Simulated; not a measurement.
Exact exchange and the HOMO–LUMO gap of C3H7F (1-fluoropropane)

C3H7F: 11 atoms, total charge 0, spin state singlet. SMILES: `CCCF`. The shape is that of a PBE0-D4/def2-TZVP optimisation. This is one conformer, not always the lowest.

The HOMO–LUMO gap y, in eV, basis 6-31G(d); a is the functional's share of exact exchange. Programs: an electronic-structure code.

```
functional  program     a  y (eV)
       PBE  unnamed     0    9.08
      BLYP  unnamed     0    8.99
     B3LYP  unnamed   0.2   11.24
   r2SCAN0  unnamed  0.25       ?
      PBE0  unnamed  0.25   11.89
     BHLYP  unnamed   0.5   14.40
```

**Question.** Fit y = c + s·a to the known rows and predict r2SCAN0.

**Answer.** 
1. Means of the 5 rows: a = 0.1900, y = 11.120.
2. Σ(Δa)² = 0.172, Σ(Δa·Δy) = 1.8565, so the slope is 1.8565/0.172 = 10.794.
3. Intercept: 11.120 − (10.794) × 0.1900 = 9.069. The largest residual of the fit is 0.12.
4. r2SCAN0: 9.069 + (10.794) × 0.25 = 11.77 eV.

The run gave 12.50 eV, so the prediction is off by -0.73 eV, more than the largest residual. Exact exchange lowers occupied levels and raises empty ones. The rows mix families of semi-local functionals, which the line can't see.

Timing: 6 timed runs behind this (inputs of 11 atoms) took 5.1 to 11 s of wall time each (median 6.5 s), on one thread of Arm Neoverse V1. Launch command of the longest: `dft run input.yaml --threads 1 --pin off --max-ram 3480MiB --events-out events.jsonl --progress --plain --runs-dir runs`. The hosts were shared, so the times are rough. The program was a development build.
